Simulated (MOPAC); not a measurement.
**C3H7FO (SMILES COC(C)F) at RM1**

Aim: the adiabatic ionisation energy of C3H7FO at RM1, from 2 runs. 

Program for the calculation: MOPAC 23.2.5.

12 further runs of the same task are left out: 2 that didn't finish, 10 set aside as unsound or not needed.

## (1) Starting point

C3H7FO has 12 atoms, charge 0, and is taken as a singlet. SMILES: `COC(C)F`. All atoms were displaced at random from a relaxed shape. The run starts from this shape.

Bond lengths: C1–O2 1.413 Å, O2–C3 1.367 Å, C3–C4 1.499 Å, C3–F5 1.393 Å, C1–H6 1.079 Å, C1–H7 1.105 Å, C1–H8 1.105 Å, C3–H9 1.110 Å, C4–H10 1.069 Å, C4–H11 1.095 Å, C4–H12 1.100 Å. Some angles: C1–O2–C3 115.0°, O2–C3–C4 110.7°, O2–C3–F5 109.2°, C4–C3–F5 109.7°, O2–C1–H6 106.1°, O2–C1–H7 111.1°, O2–C1–H8 109.3°, O2–C3–H9 110.7°, C4–C3–H9 111.7°, F5–C3–H9 104.7°.

## (2) A structure relaxation at RM1

Input file run.mop:

```
rm1 disp cycles=300 precise gnorm=0.01 mullik aux(precision=6) threads=1

COC(C)F
C -1.795329 1 0.544041 1 -0.031469 1
O -0.438991 1 0.567072 1 -0.426970 1
C 0.375864 1 -0.291243 1 0.256416 1
C 1.739714 1 -0.335072 1 -0.364974 1
F 0.476644 1 0.129441 1 1.580624 1
H -2.314541 1 1.211925 1 -0.701539 1
H -2.205663 1 -0.480611 1 -0.079384 1
H -1.883322 1 0.941700 1 0.995664 1
H -0.081021 1 -1.301094 1 0.316585 1
H 2.146014 1 0.653126 1 -0.392951 1
H 1.674983 1 -0.720837 1 -1.387723 1
H 2.399602 1 -0.984149 1 0.229022 1
```

Run with:

```console
$ mopac run.mop
```

run.out:

```text
MOPAC v23.2.5
RM1 CALCULATION RESULTS

 *  RM1        - The RM1 Hamiltonian to be used
 *  PRECISE    - TIGHTER CRITERIA TO BE USED
 *  THREADS=1  - MULTI-THREADING NOT USED
 *  CYCLES=    - DO A MAXIMUM OF 300 STEPS
 *  GNORM      - EXIT WHEN GRADIENT NORM DROPS BELOW 0.010
 *  AUX        - OUTPUT AUXILIARY INFORMATION
 *  DISP       - PRINT DISPERSION AND HYDROGEN BOND ENERGIES
 *  MULLIK     - THE MULLIKEN ANALYSIS TO BE PERFORMED
rm1 disp cycles=300 precise gnorm=0.01 mullik aux(precision=6) threads=1

 COC(C)F
   ATOM   CHEMICAL          X               Y               Z
  NUMBER   SYMBOL      (ANGSTROMS)     (ANGSTROMS)     (ANGSTROMS)

     1       C         -1.79532900  *   0.54404100  *  -0.03146900  *
     2       O         -0.43899100  *   0.56707200  *  -0.42697000  *
     3       C          0.37586400  *  -0.29124300  *   0.25641600  *
     4       C          1.73971400  *  -0.33507200  *  -0.36497400  *
     5       F          0.47664400  *   0.12944100  *   1.58062400  *
     6       H         -2.31454100  *   1.21192500  *  -0.70153900  *
     7       H         -2.20566300  *  -0.48061100  *  -0.07938400  *
     8       H         -1.88332200  *   0.94170000  *   0.99566400  *
     9       H         -0.08102100  *  -1.30109400  *   0.31658500  *
    10       H          2.14601400  *   0.65312600  *  -0.39295100  *
    11       H          1.67498300  *  -0.72083700  *  -1.38772300  *
    12       H          2.39960200  *  -0.98414900  *   0.22902200  *

          CARTESIAN COORDINATES

    NO.       ATOM           X           Y           Z

     1         C         -1.7953      0.5440     -0.0315
     2         O         -0.4390      0.5671     -0.4270
     3         C          0.3759     -0.2912      0.2564
     4         C          1.7397     -0.3351     -0.3650
     5         F          0.4766      0.1294      1.5806
     6         H         -2.3145      1.2119     -0.7015
     7         H         -2.2057     -0.4806     -0.0794
     8         H         -1.8833      0.9417      0.9957
     9         H         -0.0810     -1.3011      0.3166
    10         H          2.1460      0.6531     -0.3930
    11         H          1.6750     -0.7208     -1.3877
    12         H          2.3996     -0.9841      0.2290

           Empirical Formula: C3 H7 O F  =    12 atoms

      MOLECULAR POINT GROUP   :   C1

      RHF CALCULATION, NO. OF DOUBLY OCCUPIED LEVELS = 16

          Geometry optimization using EF

          DIAGONAL MATRIX USED AS START HESSIAN

 CYCLE:     1 TIME:   0.000 TIME LEFT:  2.00D  GRAD.:   114.724 HEAT: -98.60547
 CYCLE:     2 TIME:   0.008 TIME LEFT:  2.00D  GRAD.:    40.761 HEAT: -101.4575
 CYCLE:     3 TIME:   0.000 TIME LEFT:  2.00D  GRAD.:    62.393 HEAT: -101.9490
 CYCLE:     4 TIME:   0.008 TIME LEFT:  2.00D  GRAD.:    59.639 HEAT: -102.2893
 CYCLE:     5 TIME:   0.000 TIME LEFT:  2.00D  GRAD.:    26.339 HEAT: -103.0379
 CYCLE:     6 TIME:   0.000 TIME LEFT:  2.00D  GRAD.:    15.820 HEAT: -103.2419
 CYCLE:     7 TIME:   0.008 TIME LEFT:  2.00D  GRAD.:    18.122 HEAT: -103.3023
 CYCLE:     8 TIME:   0.000 TIME LEFT:  2.00D  GRAD.:    17.220 HEAT: -103.4005
 CYCLE:     9 TIME:   0.000 TIME LEFT:  2.00D  GRAD.:    18.301 HEAT: -103.4565
 CYCLE:    10 TIME:   0.008 TIME LEFT:  2.00D  GRAD.:     9.180 HEAT: -103.5544
 CYCLE:    11 TIME:   0.000 TIME LEFT:  2.00D  GRAD.:     7.910 HEAT: -103.6013
 CYCLE:    12 TIME:   0.000 TIME LEFT:  2.00D  GRAD.:     6.536 HEAT: -103.6617
 CYCLE:    13 TIME:   0.008 TIME LEFT:  2.00D  GRAD.:     7.374 HEAT: -103.6942
 CYCLE:    14 TIME:   0.000 TIME LEFT:  2.00D  GRAD.:     4.196 HEAT: -103.7220
 CYCLE:    15 TIME:   0.000 TIME LEFT:  2.00D  GRAD.:     4.404 HEAT: -103.7351
 CYCLE:    16 TIME:   0.000 TIME LEFT:  2.00D  GRAD.:     3.754 HEAT: -103.7493
 CYCLE:    17 TIME:   0.008 TIME LEFT:  2.00D  GRAD.:     3.166 HEAT: -103.7614
 CYCLE:    18 TIME:   0.000 TIME LEFT:  2.00D  GRAD.:     2.043 HEAT: -103.7692
 CYCLE:    19 TIME:   0.000 TIME LEFT:  2.00D  GRAD.:     1.565 HEAT: -103.7735
 CYCLE:    20 TIME:   0.000 TIME LEFT:  2.00D  GRAD.:     1.234 HEAT: -103.7761
 CYCLE:    21 TIME:   0.008 TIME LEFT:  2.00D  GRAD.:     1.257 HEAT: -103.7801
 CYCLE:    22 TIME:   0.000 TIME LEFT:  2.00D  GRAD.:     1.265 HEAT: -103.7832
 CYCLE:    23 TIME:   0.000 TIME LEFT:  2.00D  GRAD.:     0.904 HEAT: -103.7852
 CYCLE:    24 TIME:   0.000 TIME LEFT:  2.00D  GRAD.:     0.636 HEAT: -103.7863
 CYCLE:    25 TIME:   0.008 TIME LEFT:  2.00D  GRAD.:     0.679 HEAT: -103.7874
 CYCLE:    26 TIME:   0.000 TIME LEFT:  2.00D  GRAD.:     0.920 HEAT: -103.7891
 CYCLE:    27 TIME:   0.000 TIME LEFT:  2.00D  GRAD.:     1.305 HEAT: -103.7921
 CYCLE:    28 TIME:   0.000 TIME LEFT:  2.00D  GRAD.:     1.989 HEAT: -103.7976
 CYCLE:    29 TIME:   0.008 TIME LEFT:  2.00D  GRAD.:     1.747 HEAT: -103.8020
 CYCLE:    30 TIME:   0.000 TIME LEFT:  2.00D  GRAD.:     2.743 HEAT: -103.8073
 CYCLE:    31 TIME:   0.000 TIME LEFT:  2.00D  GRAD.:     1.728 HEAT: -103.8119
 CYCLE:    32 TIME:   0.000 TIME LEFT:  2.00D  GRAD.:     1.093 HEAT: -103.8147
 CYCLE:    33 TIME:   0.008 TIME LEFT:  2.00D  GRAD.:     1.213 HEAT: -103.8189
 CYCLE:    34 TIME:   0.000 TIME LEFT:  2.00D  GRAD.:     1.286 HEAT: -103.8219
 CYCLE:    35 TIME:   0.000 TIME LEFT:  2.00D  GRAD.:     0.711 HEAT: -103.8244
 CYCLE:    36 TIME:   0.008 TIME LEFT:  2.00D  GRAD.:     0.496 HEAT: -103.8251
 CYCLE:    37 TIME:   0.000 TIME LEFT:  2.00D  GRAD.:     0.438 HEAT: -103.8256
 CYCLE:    38 TIME:   0.000 TIME LEFT:  2.00D  GRAD.:     0.306 HEAT: -103.8258
 CYCLE:    39 TIME:   0.000 TIME LEFT:  2.00D  GRAD.:     0.321 HEAT: -103.8262
 CYCLE:    40 TIME:   0.008 TIME LEFT:  2.00D  GRAD.:     0.313 HEAT: -103.8264
 CYCLE:    41 TIME:   0.000 TIME LEFT:  2.00D  GRAD.:     0.358 HEAT: -103.8267
 CYCLE:    42 TIME:   0.000 TIME LEFT:  2.00D  GRAD.:     0.334 HEAT: -103.8269
 CYCLE:    43 TIME:   0.000 TIME LEFT:  2.00D  GRAD.:     0.224 HEAT: -103.8271
 CYCLE:    44 TIME:   0.008 TIME LEFT:  2.00D  GRAD.:     0.173 HEAT: -103.8273
 CYCLE:    45 TIME:   0.000 TIME LEFT:  2.00D  GRAD.:     0.229 HEAT: -103.8275
 CYCLE:    46 TIME:   0.000 TIME LEFT:  2.00D  GRAD.:     0.253 HEAT: -103.8276
 CYCLE:    47 TIME:   0.000 TIME LEFT:  2.00D  GRAD.:     0.189 HEAT: -103.8276
 CYCLE:    48 TIME:   0.008 TIME LEFT:  2.00D  GRAD.:     0.090 HEAT: -103.8277
 CYCLE:    49 TIME:   0.000 TIME LEFT:  2.00D  GRAD.:     0.358 HEAT: -103.8274
 CYCLE:    50 TIME:   0.000 TIME LEFT:  2.00D  GRAD.:     0.024 HEAT: -103.8277
 CYCLE:    51 TIME:   0.008 TIME LEFT:  2.00D  GRAD.:     0.044 HEAT: -103.8277
 CYCLE:    52 TIME:   0.000 TIME LEFT:  2.00D  GRAD.:     0.023 HEAT: -103.8277
 CYCLE:    53 TIME:   0.000 TIME LEFT:  2.00D  GRAD.:     0.018 HEAT: -103.8277
 CYCLE:    54 TIME:   0.000 TIME LEFT:  2.00D  GRAD.:     0.012 HEAT: -103.8277
 CYCLE:    55 TIME:   0.000 TIME LEFT:  2.00D  GRAD.:     0.010 HEAT: -103.8277
 CYCLE:    56 TIME:   0.008 TIME LEFT:  2.00D  GRAD.:     0.015 HEAT: -103.8277
 CYCLE:    57 TIME:   0.000 TIME LEFT:  2.00D  GRAD.:     0.005 HEAT: -103.8277

     GRADIENT =  0.00462 IS LESS THAN CUTOFF =  0.01000

 -------------------------------------------------------------------------------
 rm1 disp cycles=300 precise gnorm=0.01 mullik aux(precision=6) threads=1

 COC(C)F

     GEOMETRY OPTIMISED USING EIGENVECTOR FOLLOWING (EF).
     SCF FIELD WAS ACHIEVED

                              RM1 CALCULATION

          FINAL HEAT OF FORMATION =       -103.82768 KCAL/MOL =    -434.41502 KJ/MOL

          TOTAL ENERGY            =     -29515.51949 KCAL/MOL = ELECTRONIC ENERGY + CORE-CORE REPULSION
          ENERGY OF ATOMS         =      29411.69181 KCAL/MOL
                              SUM =       -103.82768 KCAL/MOL
          DISPERSION ENERGY       =          0.00000 KCAL/MOL
                              SUM =       -103.82768 KCAL/MOL = FINAL HEAT OF FORMATION

          TOTAL ENERGY            =      -1279.91406 EV
          ELECTRONIC ENERGY       =      -4004.07342 EV
          CORE-CORE REPULSION     =       2724.15936 EV
          COSMO AREA              =        115.32 SQUARE ANGSTROMS
          COSMO VOLUME            =         99.72 CUBIC ANGSTROMS

          GRADIENT NORM           =          0.00462          =       0.00133 PER ATOM
          IONIZATION POTENTIAL    =         11.125735 EV
          HOMO LUMO ENERGIES (EV) =        -11.126  2.851
          NO. OF FILLED LEVELS    =         16
          MOLECULAR WEIGHT        =         78.0861         POINT GROUP:  C1

          MOLECULAR DIMENSIONS (Angstroms)

            Atom       Atom       Distance
            H    12    H     6     5.29329
            H    11    F     5     3.19160
            H     7    H    10     2.98518

          SCF CALCULATIONS        =         63

          WALL-CLOCK TIME         =      0.133 SECONDS
          COMPUTATION TIME        =      0.131 SECONDS

   ATOM   CHEMICAL          X               Y               Z
  NUMBER   SYMBOL      (ANGSTROMS)     (ANGSTROMS)     (ANGSTROMS)

     1       C         -1.79369765  *   0.53735583  *  -0.05395172  *
     2       O         -0.42886156  *   0.57725665  *  -0.37528160  *
     3       C          0.37367886  *  -0.33165243  *   0.33351903  *
     4       C          1.73004873  *  -0.34352941  *  -0.39036742  *
     5       F          0.49128106  *   0.18154342  *   1.57702864  *
     6       H         -2.24590748  *   1.31305359  *  -0.69009100  *
     7       H         -2.26321047  *  -0.43309178  *  -0.28969667  *
     8       H         -2.00481026  *   0.77916040  *   1.00073715  *
     9       H         -0.06950261  *  -1.36477546  *   0.40780510  *
    10       H          2.17147769  *   0.66042515  *  -0.46634242  *
    11       H          1.62653320  *  -0.73069482  *  -1.41275460  *
    12       H          2.45284282  *  -0.97903280  *   0.13879465  *

                             CARTESIAN COORDINATES

   1    C       -1.793697649     0.537355828    -0.053951716
   2    O       -0.428861564     0.577256654    -0.375281597
   3    C        0.373678859    -0.331652432     0.333519028
   4    C        1.730048727    -0.343529413    -0.390367424
   5    F        0.491281061     0.181543419     1.577028636
   6    H       -2.245907484     1.313053585    -0.690091003
   7    H       -2.263210471    -0.433091783    -0.289696675
   8    H       -2.004810259     0.779160396     1.000737149
   9    H       -0.069502610    -1.364775465     0.407805097
  10    H        2.171477686     0.660425154    -0.466342418
  11    H        1.626533197    -0.730694816    -1.412754605
  12    H        2.452842817    -0.979032796     0.138794649

           Empirical Formula: C3 H7 O F  =    12 atoms

      MOLECULAR POINT GROUP   :   C1

                  EIGENVALUES
 -41.64831 -36.80532 -30.71238 -26.57520 -23.24059 -18.69712 -18.40477 -17.27549
 -15.55299 -14.93447 -14.73815 -13.43866 -13.20540 -12.46931 -11.99699 -11.12574
   2.85123   3.39433   3.76276   4.11444   4.16798   4.29369   4.46949   4.79846
   5.19803   5.22982   6.03815

              NET ATOMIC CHARGES AND DIPOLE CONTRIBUTIONS

  ATOM NO.   TYPE          CHARGE      No. of ELECS.   s-Pop       p-Pop
    1          C          -0.018203        4.0182     1.16034     2.85786
    2          O          -0.306501        6.3065     1.87212     4.43439
    3          C           0.288245        3.7118     1.17928     2.53247
    4          C          -0.231273        4.2313     1.16586     3.06542
    5          F          -0.237430        7.2374     1.91757     5.31986
    6          H           0.081154        0.9188     0.91885
    7          H           0.042129        0.9579     0.95787
    8          H           0.057451        0.9425     0.94255
    9          H           0.063848        0.9362     0.93615
   10          H           0.095334        0.9047     0.90467
   11          H           0.084833        0.9152     0.91517
   12          H           0.080414        0.9196     0.91959
 DIPOLE           X         Y         Z       TOTAL
 POINT-CHG.    -0.480    -1.334    -1.008     1.740
 HYBRID        -0.132    -0.197     0.300     0.382
 SUM           -0.612    -1.532    -0.708     1.795

          ATOMIC ORBITAL ELECTRON POPULATIONS

     Atom    s        px        py        pz
    1  C   1.16034   0.82283   1.01689   1.01814
    2  O   1.87212   1.18379   1.60695   1.64365
    3  C   1.17928   0.90594   0.89164   0.73490
    4  C   1.16586   0.96764   1.06721   1.03056
    5  F   1.91757   1.96968   1.89095   1.45922
    6  H   0.91885
    7  H   0.95787
    8  H   0.94255
    9  H   0.93615
   10  H   0.90467
   11  H   0.91517
   12  H   0.91959

           MULLIKEN POPULATION ANALYSIS

        MULLIKEN POPULATIONS AND CHARGES

      NO.  ATOM   POPULATION      CHARGE
        1    C     4.117466     -0.117466
        2    O     6.342931     -0.342931
        3    C     3.727780      0.272220
        4    C     4.353500     -0.353500
        5    F     7.254485     -0.254485
        6    H     0.876557      0.123443
        7    H     0.921918      0.078082
        8    H     0.902069      0.097931
        9    H     0.891393      0.108607
       10    H     0.859953      0.140047
       11    H     0.873329      0.126671
       12    H     0.878620      0.121380

 *                    *
 * JOB ENDED NORMALLY *
 *                    *

 TOTAL JOB TIME:             0.14 SECONDS

 == MOPAC DONE ==
```

Run time: 0.16 s. Hardware: 1 thread of Arm Neoverse V1, shared host.

Step by step:

| step | energy from the first frame kept (eV) | largest force (eV/Å) |
| --- | --- | --- |
| 0 | 0.0000 | 3.5797 |
| 3 | -0.1597 | 1.4547 |
| 6 | -0.2037 | 0.4007 |
| 9 | -0.2146 | 0.1916 |
| 12 | -0.2207 | 0.1699 |
| 15 | -0.2231 | 0.0992 |
| 18 | -0.2241 | 0.0315 |
| 21 | -0.2245 | 0.0283 |
| 24 | -0.2247 | 0.0149 |
| 27 | -0.2252 | 0.0396 |
| 30 | -0.2258 | 0.0452 |
| 33 | -0.2262 | 0.0316 |
| 36 | -0.2264 | 0.0078 |
| 39 | -0.2264 | 0.0059 |
| 42 | -0.2264 | 0.0052 |
| 45 | -0.2265 | 0.0064 |
| 48 | -0.2264 | 0.0085 |
| 51 | -0.2265 | 0.0005 |
| 54 | -0.2265 | 0.0002 |
| 56 | -0.2265 | 0.0001 |

After the run. Bond lengths: C1–O2 1.403 Å, O2–C3 1.404 Å, C3–C4 1.537 Å, C3–F5 1.350 Å, C1–H6 1.100 Å, C1–H7 1.104 Å, C1–H8 1.102 Å, C3–H9 1.127 Å, C4–H10 1.099 Å, C4–H11 1.098 Å, C4–H12 1.098 Å. Some angles: C1–O2–C3 115.0°, O2–C3–C4 105.8°, O2–C3–F5 105.6°, C4–C3–F5 111.1°, O2–C1–H6 104.3°, O2–C1–H7 113.0°, O2–C1–H8 113.5°, O2–C3–H9 113.7°, C4–C3–H9 111.8°, F5–C3–H9 108.8°.

(Part 1 of 2 ends here.)
